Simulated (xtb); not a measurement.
xtb input (GFN2-xTB):

```bash
xtb mol.xyz --gfn 2 --sp --chrg 0 --uhf 1
```
mol.xyz:
```
11

O      0.16648706    -0.70931098     0.16521394
C     -0.01381313     0.67922663    -0.11817932
C      1.43955763    -1.15721352     0.09942835
C     -1.49052210     0.99460167    -0.05875851
H      0.54771103     1.26663251     0.61598981
H      0.39719059     0.89500950    -1.11146464
H      2.15719458    -0.59958150    -0.49164286
H      1.54213033    -2.21892541     0.26244535
H     -2.04086846     0.40609664    -0.79376212
H     -1.89139743     0.77281797     0.93086873
H     -1.65519161     2.05274955    -0.26908893
```

End of the output:

```
 Mol. α(0) /au        :         44.637938

Wiberg/Mayer (AO) data.
largest (>0.10) Wiberg bond orders for each atom

 ---------------------------------------------------------------------------
     #   Z sym  total        # sym  WBO       # sym  WBO       # sym  WBO
 ---------------------------------------------------------------------------
     1   8 O    2.279 --     3 C    1.264     2 C    0.962
     2   6 C    3.947 --     4 C    1.021     6 H    0.967     5 H    0.967
                             1 O    0.962
     3   6 C    3.259 --     1 O    1.264     7 H    0.978     8 H    0.976
     4   6 C    3.993 --     2 C    1.021     9 H    0.985    10 H    0.985
                            11 H    0.984
     5   1 H    0.998 --     2 C    0.967
     6   1 H    0.999 --     2 C    0.967
     7   1 H    1.000 --     3 C    0.978
     8   1 H    0.998 --     3 C    0.976
     9   1 H    0.997 --     4 C    0.985
    10   1 H    0.997 --     4 C    0.985
    11   1 H    0.997 --     4 C    0.984
 ---------------------------------------------------------------------------

Topologies differ in total number of bonds
Writing topology from bond orders to xtbtopo.mol

molecular dipole:
                 x           y           z       tot (Debye)
 q only:       -0.131       0.519      -0.110
   full:       -0.036       0.588      -0.253       1.630
molecular quadrupole (traceless):
                xx          xy          yy          xz          yz          zz
 q only:        0.793      -0.987       0.068      -0.047       0.023      -0.861
  q+dip:       -0.232       0.043       0.077      -0.760       0.359       0.155
   full:        0.093      -0.444       0.182      -0.634       0.383      -0.275

           -------------------------------------------------
          | TOTAL ENERGY              -13.966122707184 Eh   |
          | GRADIENT NORM               0.022746540238 Eh/α |
          | HOMO-LUMO GAP               8.265243464149 eV   |
           -------------------------------------------------

------------------------------------------------------------------------
------------------------------------------------------------------------
 total:
 SCF:
```
